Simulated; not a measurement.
Gas-phase enthalpy of formation at 298 K, by the atomisation route, of c1cncnc1 (SMILES; C4H4N2, pyrimidine). Geometries: B3LYP-D3(BJ)/def2-TZVP minima from the program. Valence correlation only, unless marked. UHF or UKS for open shells. Spin-orbit coupling is left out. No relativistic terms. CBS marks a two-point X^-3 extrapolation of the correlation energy; Hartree-Fock from the larger set (for Q and 5 zeta extrapolated as (X+1)exp(-9√X)). Unstable Hartree-Fock reference: c1cncnc1. Thermal terms are rigid-rotor harmonic-oscillator values from B3LYP-D3(BJ) frequencies at 298.15 K and 1 atm. 1 Eh = 627.5095 kcal/mol.

```csv
species,count,"E, CCSD(T)/CBS(cc-pVQZ,cc-pV5Z) (Eh)","E, PBE/def2-TZVPD (Eh)",measured ΔHf at 0 K (kcal/mol),H(298) - H(0) of the element (kcal/mol)
c1cncnc1,1,-263.98260,-264.09948,-,-
C atom,4,-37.78969,-37.79605,169.98,0.25
H atom,4,-0.50000,-0.49962,51.63,1.01
N atom,2,-54.53058,-54.53224,112.53,1.04
```

Molecule: zero-point energy 48.26, H(298) - H(0) 3.22 kcal/mol. The route leaves out scalar relativity and anharmonic zero-point terms, the atoms' spin-orbit terms, and in the frozen-core level the core correlation. Atomic data: G2/97 table in ASE.

Measured: 46.8 kcal/mol (CRC Handbook, as tabulated in the package chemicals). This is an older compilation, not checked against later work.

Work out De, D0 and ΔHf at 0 and 298 K at both levels, and their errors against the measured value.


The atoms' values sum to 1111.50 (0 K) and 7.12 (thermal), in kcal/mol.
- CCSD(T)/CBS(cc-pVQZ,cc-pV5Z): De = 1106.10; D0 = 1106.10 - 48.26 = 1057.84; ΔHf(0 K) = 1111.50 - 1057.84 = 53.66; ΔHf(298 K) = 53.66 + 3.22 - 7.12 = 49.76; error +3.0.
- PBE/def2-TZVPD: De = 1162.35; D0 = 1162.35 - 48.26 = 1114.09; ΔHf(0 K) = 1111.50 - 1114.09 = -2.59; ΔHf(298 K) = -2.59 + 3.22 - 7.12 = -6.49; error -53.3.
